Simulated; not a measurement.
## Nudged elastic band run: CH8OSi

Input file:

```yaml
crystal:
  periodic: [false, false, false]
  atoms:
    - { symbol: Si, position_ang: [0.375071, -0.255638, 0.195155] }
    - { symbol: C, position_ang: [0.532711, -0.040309, 2.05997] }
    - { symbol: H, position_ang: [0.842754, -0.966209, 2.536036] }
    - { symbol: H, position_ang: [1.268468, 0.720404, 2.304788] }
    - { symbol: H, position_ang: [-0.41948, 0.258419, 2.484898] }
    - { symbol: H, position_ang: [1.670382, -0.651336, -0.401437] }
    - { symbol: H, position_ang: [-0.054452, 1.001185, -0.456592] }
    - { symbol: H, position_ang: [-0.611263, -1.306364, -0.141935] }
    - { symbol: O, position_ang: [-2.98499, 0.602468, 1.172735] }
    - { symbol: H, position_ang: [-2.963741, 1.219869, 0.453353] }
    - { symbol: H, position_ang: [-3.219958, -0.230493, 0.785329] }
basis:
  gaussian: { orbitals: "6-31G*" }
hamiltonian:
  xc: hf
neb:
  order_check: false
  images: 5
  f_tol: 0.05
  max_iterations: 60
  spring: 0.1
  final_atoms:
    - { symbol: Si, position_ang: [-0.62886828, 0.07652275, -1.46972039] }
    - { symbol: C, position_ang: [-0.03545322, -0.09171536, 3.61571256] }
    - { symbol: H, position_ang: [-0.85498103, 0.07899425, 4.30540571] }
    - { symbol: H, position_ang: [0.20949686, -1.14783596, 3.6029325] }
    - { symbol: H, position_ang: [0.83064722, 0.47340149, 3.94100362] }
    - { symbol: H, position_ang: [0.69422877, 0.70819693, -1.56211175] }
    - { symbol: H, position_ang: [-1.42767498, 0.41252318, -2.66717214] }
    - { symbol: H, position_ang: [-0.48061079, -1.39251623, -1.42545541] }
    - { symbol: O, position_ang: [-1.33844104, 0.65130925, -0.09588383] }
    - { symbol: H, position_ang: [-2.20961109, 0.35554275, 0.12660022] }
    - { symbol: H, position_ang: [-0.32323042, 0.22757295, 2.62098891] }
  initial_path:
    images:
      - { positions_ang: [[0.375071, -0.255638, 0.195155], [0.532711, -0.040309, 2.05997], [0.842754, -0.966209, 2.536036], [1.268468, 0.720404, 2.304788], [-0.41948, 0.258419, 2.484898], [1.670382, -0.651336, -0.401437], [-0.054452, 1.001185, -0.456592], [-0.611263, -1.306364, -0.141935], [-2.98499, 0.602468, 1.172735], [-2.963741, 1.219869, 0.453353], [-3.219958, -0.230493, 0.785329]] }
      - { positions_ang: [[0.22818681, -0.18807812, 0.12091422], [0.3794497, -0.02474904, 2.1024177], [0.25654177, -0.72427804, 2.56639594], [1.1207919, 0.23575976, 2.38033539], [-0.15346259, 0.51320008, 2.49404203], [1.53907412, -0.48007403, -0.46647479], [-0.27681211, 1.05384749, -0.47317462], [-0.68793507, -1.27742639, -0.23966779], [-2.60707493, 0.53512157, 1.01438945], [-2.82834619, 0.7679672, 0.37369636], [-2.53491142, -0.05929448, 1.1194261]] }
      - { positions_ang: [[0.08130262, -0.12051824, 0.04667345], [0.22618841, -0.00918907, 2.14486541], [-0.32967045, -0.48234708, 2.59675589], [0.9731158, -0.24888449, 2.45588279], [0.11255482, 0.76798116, 2.50318607], [1.40776625, -0.30881206, -0.53151258], [-0.49917223, 1.10650998, -0.48975725], [-0.76460713, -1.24848878, -0.33740059], [-2.22915986, 0.46777514, 0.85604389], [-2.69295137, 0.3160654, 0.29403973], [-1.84986485, 0.11190405, 1.4535232]] }
      - { positions_ang: [[-0.06558157, -0.05295836, -0.02756733], [0.07292711, 0.00637089, 2.18731311], [-0.91588268, -0.24041612, 2.62711583], [0.82543971, -0.73352873, 2.53143018], [0.37857222, 1.02276223, 2.5123301], [1.27645837, -0.13755009, -0.59655038], [-0.72153234, 1.15917247, -0.50633987], [-0.8412792, -1.21955118, -0.43513338], [-1.85124478, 0.40042871, 0.69769834], [-2.55755656, -0.1358364, 0.21438309], [-1.16481827, 0.28310257, 1.7876203]] }
      - { positions_ang: [[-0.25334381, -0.00979799, -0.50828502], [0.03680033, -0.02632453, 2.66344626], [-0.89558213, -0.133946, 3.18654579], [0.62012543, -0.87163114, 2.88859762], [0.52926389, 0.83964198, 2.98855461], [1.08238184, 0.14436559, -0.91840417], [-0.95691322, 0.91028937, -1.22661729], [-0.7210564, -1.27720619, -0.76524072], [-1.6803102, 0.48405556, 0.43317095], [-2.44157473, 0.02795665, 0.18512214], [-0.88428899, 0.2645927, 2.06540984]] }
      - { positions_ang: [[-0.44110604, 0.03336238, -0.9890027], [0.00067355, -0.05901995, 3.13957941], [-0.87528158, -0.02747587, 3.74597575], [0.41481114, -1.00973355, 3.24576506], [0.67995555, 0.65652174, 3.46477911], [0.8883053, 0.42628126, -1.24025796], [-1.1922941, 0.66140628, -1.94689472], [-0.60083359, -1.33486121, -1.09534806], [-1.50937562, 0.56768241, 0.16864356], [-2.32559291, 0.1917497, 0.15586118], [-0.60375971, 0.24608282, 2.34319937]] }
      - { positions_ang: [[-0.62886828, 0.07652275, -1.46972039], [-0.03545322, -0.09171536, 3.61571256], [-0.85498103, 0.07899425, 4.30540571], [0.20949686, -1.14783596, 3.6029325], [0.83064722, 0.47340149, 3.94100362], [0.69422877, 0.70819693, -1.56211175], [-1.42767498, 0.41252318, -2.66717214], [-0.48061079, -1.39251623, -1.42545541], [-1.33844104, 0.65130925, -0.09588383], [-2.20961109, 0.35554275, 0.12660022], [-0.32323042, 0.22757295, 2.62098891]] }
```

Launched with:

```bash
$ dft run input.yaml --threads 1 --pin off --max-ram 2048MiB --backend cpu --events-out ev --progress --plain --runs-dir out
```

Output, in part (warnings, iteration lines, the closing report on the highest movable image, with atoms numbered from 0):

```
NEB end point (image 0): max|allowed force component| = 2.336e-2 eV/Å (the criterion of neb.relax_end_points is 1.000e-2)
NEB end point (image 6): max|allowed force component| = 2.467e-2 eV/Å (the criterion of neb.relax_end_points is 1.000e-2)
NEB iter   1: max|band force component| = 7.340e1 eV/Å  barrier→ = 16.9379 eV  barrier← = 18.0128 eV  Δτ_max = 0.2000 Å  (219 SCF iters)
NEB iter   2: max|band force component| = 1.995e1 eV/Å  barrier→ = 3.6756 eV  barrier← = 4.7505 eV  Δτ_max = 0.2000 Å  (158 SCF iters)
NEB iter   3: max|band force component| = 7.874e0 eV/Å  barrier→ = 2.7758 eV  barrier← = 3.8507 eV  Δτ_max = 0.1985 Å  (143 SCF iters)
NEB iter   4: max|band force component| = 2.956e0 eV/Å  barrier→ = 2.3071 eV  barrier← = 3.3820 eV  Δτ_max = 0.2000 Å  (145 SCF iters)
NEB iter   5: max|band force component| = 1.845e0 eV/Å  barrier→ = 1.9909 eV  barrier← = 3.0658 eV  Δτ_max = 0.1990 Å  (142 SCF iters)
NEB iter   6: max|band force component| = 9.379e0 eV/Å  barrier→ = 1.5403 eV  barrier← = 2.6152 eV  Δτ_max = 0.1021 Å  (142 SCF iters)
NEB iter   7: max|band force component| = 1.917e0 eV/Å  barrier→ = 1.3529 eV  barrier← = 2.4278 eV  Δτ_max = 0.2000 Å  (145 SCF iters)
NEB iter   8: max|band force component| = 2.363e0 eV/Å  barrier→ = 0.9260 eV  barrier← = 2.0009 eV  Δτ_max = 0.1021 Å  (144 SCF iters)
NEB iter   9: max|band force component| = 1.290e0 eV/Å  barrier→ = 0.7031 eV  barrier← = 1.7780 eV  Δτ_max = 0.1009 Å  (144 SCF iters)
NEB iter  10: max|band force component| = 5.687e-1 eV/Å  barrier→ = 0.5005 eV  barrier← = 1.5754 eV  Δτ_max = 0.1010 Å  (145 SCF iters)
NEB iter  11: max|band force component| = 1.599e0 eV/Å  barrier→ = 0.3944 eV  barrier← = 1.4693 eV  Δτ_max = 0.0501 Å  (145 SCF iters)
NEB iter  12: max|band force component| = 4.417e-1 eV/Å  barrier→ = 0.3590 eV  barrier← = 1.4339 eV  CI = image 3  Δτ_max = 0.1003 Å  (147 SCF iters)
NEB iter  13: max|band force component| = 9.581e-1 eV/Å  barrier→ = 0.4502 eV  barrier← = 1.5250 eV  CI = image 3  Δτ_max = 0.0501 Å  (145 SCF iters)
NEB iter  14: max|band force component| = 1.067e0 eV/Å  barrier→ = 0.4710 eV  barrier← = 1.5459 eV  CI = image 3  Δτ_max = 0.1002 Å  (149 SCF iters)
NEB iter  15: max|band force component| = 1.261e0 eV/Å  barrier→ = 0.5132 eV  barrier← = 1.5881 eV  CI = image 3  Δτ_max = 0.1987 Å  (145 SCF iters)
NEB iter  16: max|band force component| = 1.605e0 eV/Å  barrier→ = 0.5925 eV  barrier← = 1.6674 eV  CI = image 3  Δτ_max = 0.1980 Å  (143 SCF iters)
NEB iter  17: max|band force component| = 1.887e0 eV/Å  barrier→ = 0.7057 eV  barrier← = 1.7806 eV  CI = image 3  Δτ_max = 0.1986 Å  (145 SCF iters)
NEB iter  18: max|band force component| = 2.118e0 eV/Å  barrier→ = 0.8797 eV  barrier← = 1.9546 eV  CI = image 3  Δτ_max = 0.2000 Å  (143 SCF iters)
NEB iter  19: max|band force component| = 2.889e0 eV/Å  barrier→ = 1.3947 eV  barrier← = 2.4696 eV  CI = image 3  Δτ_max = 0.2000 Å  (145 SCF iters)
NEB iter  20: max|band force component| = 2.933e0 eV/Å  barrier→ = 2.2538 eV  barrier← = 3.3287 eV  CI = image 3  Δτ_max = 0.1958 Å  (143 SCF iters)
NEB iter  21: max|band force component| = 2.495e0 eV/Å  barrier→ = 2.9304 eV  barrier← = 4.0053 eV  CI = image 3  Δτ_max = 0.2000 Å  (147 SCF iters)
NEB iter  22: max|band force component| = 1.686e0 eV/Å  barrier→ = 3.5448 eV  barrier← = 4.6197 eV  CI = image 3  Δτ_max = 0.1000 Å  (145 SCF iters)
NEB iter  23: max|band force component| = 8.050e-1 eV/Å  barrier→ = 3.3847 eV  barrier← = 4.4596 eV  CI = image 3  Δτ_max = 0.1764 Å  (147 SCF iters)
NEB iter  24: max|band force component| = 4.987e-1 eV/Å  barrier→ = 3.2707 eV  barrier← = 4.3456 eV  CI = image 3  Δτ_max = 0.1953 Å  (148 SCF iters)
NEB iter  25: max|band force component| = 4.474e-1 eV/Å  barrier→ = 3.1534 eV  barrier← = 4.2283 eV  CI = image 3  Δτ_max = 0.1981 Å  (147 SCF iters)
NEB iter  26: max|band force component| = 5.239e-1 eV/Å  barrier→ = 3.1094 eV  barrier← = 4.1843 eV  CI = image 3  Δτ_max = 0.1694 Å  (144 SCF iters)
NEB iter  27: max|band force component| = 2.491e-1 eV/Å  barrier→ = 3.1032 eV  barrier← = 4.1781 eV  CI = image 3  Δτ_max = 0.0824 Å  (144 SCF iters)
NEB iter  28: max|band force component| = 2.060e-1 eV/Å  barrier→ = 3.0913 eV  barrier← = 4.1662 eV  CI = image 3  Δτ_max = 0.1134 Å  (149 SCF iters)
NEB iter  29: max|band force component| = 8.264e-2 eV/Å  barrier→ = 3.0881 eV  barrier← = 4.1630 eV  CI = image 3  Δτ_max = 0.0598 Å  (149 SCF iters)
NEB iter  30: max|band force component| = 1.019e-1 eV/Å  barrier→ = 3.0865 eV  barrier← = 4.1614 eV  CI = image 3  Δτ_max = 0.0301 Å  (145 SCF iters)
NEB iter  31: max|band force component| = 8.229e-2 eV/Å  barrier→ = 3.0840 eV  barrier← = 4.1589 eV  CI = image 3  Δτ_max = 0.0301 Å  (144 SCF iters)
NEB iter  32: max|band force component| = 4.542e-2 eV/Å  barrier→ = 3.0814 eV  barrier← = 4.1563 eV  CI = image 3  Δτ_max = 0.0000 Å  (299 SCF iters)
Total energy: -11052.54759606 eV, -406.1736324693 hartree
Atom 0 at    -0.302920     0.235868    -0.031525 Å, force     0.016264     0.042712    -0.047721 eV/Å
Atom 1 at    -0.068145     0.088936     2.219100 Å, force     0.034031     0.043159     0.046809 eV/Å
Atom 2 at     0.331611     1.087586     2.357688 Å, force     0.000921    -0.005797     0.000274 eV/Å
Atom 3 at    -0.674476    -0.118845     3.104819 Å, force    -0.007051     0.003913    -0.002654 eV/Å
Atom 4 at     0.749033    -0.623008     2.227223 Å, force    -0.023043    -0.007028    -0.001020 eV/Å
Atom 5 at     1.155563     0.484239     0.091232 Å, force     0.003327    -0.019910     0.002170 eV/Å
Atom 6 at    -0.768598     1.482730    -0.658071 Å, force     0.003177     0.001193     0.013917 eV/Å
Atom 7 at    -0.305886    -0.974746    -0.882129 Å, force    -0.007006    -0.004302    -0.017875 eV/Å
Atom 8 at    -2.032255    -0.158708     0.629872 Å, force    -0.016201    -0.017832    -0.011777 eV/Å
Atom 9 at    -2.384518    -1.008469     0.385197 Å, force     0.000977    -0.004468     0.018586 eV/Å
Atom 10 at    -1.263908    -0.143586     1.548895 Å, force    -0.005395    -0.031638    -0.000709 eV/Å
Dipole moment:    -0.148685    -0.339389     0.115076 e Å
```

The run converged. Neighbouring images differ by up to 4.1 eV, so the band resolves the path poorly. The order of the point at the top wasn't checked. The orbitals stay closed-shell, which can raise the energy where a bond breaks towards radicals; this wasn't checked here.

Final band (atoms are numbered from 1 in the order of the input):

```json
{"image": "0", "path coordinate (Å)": "0.00", "energy (kJ/mol)": "0.0", "Si1–C2 (Å)": "1.88", "O9–H11 (Å)": "0.95", "Si1–O9 (Å)": "3.60"}
{"image": "1", "path coordinate (Å)": "2.88", "energy (kJ/mol)": "0.2", "Si1–C2 (Å)": "1.88", "O9–H11 (Å)": "0.95", "Si1–O9 (Å)": "3.62"}
{"image": "2", "path coordinate (Å)": "5.74", "energy (kJ/mol)": "9.1", "Si1–C2 (Å)": "1.90", "O9–H11 (Å)": "0.95", "Si1–O9 (Å)": "3.35"}
{"image": "3", "path coordinate (Å)": "8.61", "energy (kJ/mol)": "297.3", "Si1–C2 (Å)": "2.27", "O9–H11 (Å)": "1.20", "Si1–O9 (Å)": "1.89"}
{"image": "4", "path coordinate (Å)": "11.08", "energy (kJ/mol)": "-97.6", "Si1–C2 (Å)": "3.85", "O9–H11 (Å)": "2.58", "Si1–O9 (Å)": "1.65"}
{"image": "5", "path coordinate (Å)": "13.56", "energy (kJ/mol)": "-103.0", "Si1–C2 (Å)": "4.60", "O9–H11 (Å)": "2.92", "Si1–O9 (Å)": "1.65"}
{"image": "6", "path coordinate (Å)": "16.02", "energy (kJ/mol)": "-103.7", "Si1–C2 (Å)": "5.12", "O9–H11 (Å)": "2.93", "Si1–O9 (Å)": "1.65"}
```

Time of the run: 100 s on 1 thread of Intel(R) Xeon(R) 6975P-C (Granite Rapids) (shared host), peak memory 0.14 GiB.
